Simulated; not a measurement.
The gradient vanishes at this geometry of [C2H5]+ (point group C2v).

```xyz
7

C      0.6996    -0.1155     0.0341
C     -0.6043     0.1709    -0.3311
H      1.3676     0.6759     0.3914
H      1.0891    -1.1370    -0.0362
H     -0.2914    -0.1693     0.9077
H     -0.9911     1.1940    -0.2692
H     -1.2695    -0.6189    -0.6968
```
Charge +1, spin multiplicity 1.

**Question.** A frequency calculation with PBE/def2-TZVP, restricted follows. What does it show?

**Answer.** Minimum. Vibrational wavenumbers (cm⁻¹): 656, 808, 1012, 1055, 1103, 1210, 1224, 1326, 1425, 1521, 2122, 3050 (the lowest ones).
